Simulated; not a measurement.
Two isomers of C2H2ClFO: A = `F[C@H]1O[C@@H]1Cl`, B = `FC1(Cl)CO1`.

Program: an electronic-structure code. Geometries: PBE0-D4/def2-TZVP. ΔE: electronic, gas phase. CCSD(T)/CBS is the MP2 limit (def2-TZVPP, def2-QZVPP) plus CCSD(T) − MP2 in def2-TZVPP, frozen cores. Functionals use def2-TZVPP. B3LYP here is the variant with VWN-RPA as its local correlation; programs differ in this.

**Question.** Which isomer does CCSD(T)/CBS put lower? Give the gap. (Estimate.)

**Answer.** The program gave: A, by 1.3 kcal/mol.

**Question.** Give E(B) − E(A) in kcal/mol with PBE-D4, CCSD(T)/def2-SVP, CCSD/def2-TZVPP, B2PLYP, PBE0-D4, B3LYP, LDA (SPW92). (Estimate.)

**Answer.** The program gave: PBE-D4 1.5, CCSD(T)/def2-SVP 0.6, CCSD/def2-TZVPP 1.5, B2PLYP 1.5, PBE0-D4 1.4, B3LYP 1.7, LDA (SPW92) 1.1. None reverses the order clearly.

**Question.** Does the order hold for the free energy at 298.15 K (harmonic terms from PBE0-D4)? (Estimate.)

**Answer.** The calculation gave: Yes: G(B) − G(A) = +1.2 kcal/mol.

Largest T1 diagnostic: 0.012.

At CCSD(T), def2-SVP lies −0.8 kcal/mol from the extrapolated value and def2-TZVPP +0.0 kcal/mol. Leaving LDA and LC-ωPBE aside and taking each functional with its dispersion term where it has one, the values, not all of them listed here, spread over 0.6 kcal/mol, from B97M-V to B2PLYP.

Wall times of runs on species here (7 atoms): PBE-D4/def2-TZVPP single point (2 runs), 1.9 to 2.8 s each; CCSD(T)/def2-SVP single point (2 runs), 2.7 to 3.7 s each; MP2/def2-QZVPP single point (2 runs), 15 to 19 s each; PBE0-D4/def2-TZVP vibrational analysis (2 runs), 95 s to 2 min each. They ran on 2 threads of Arm Neoverse V1 or Intel Xeon Platinum 8375C. The hosts were shared, and the program was a development build.
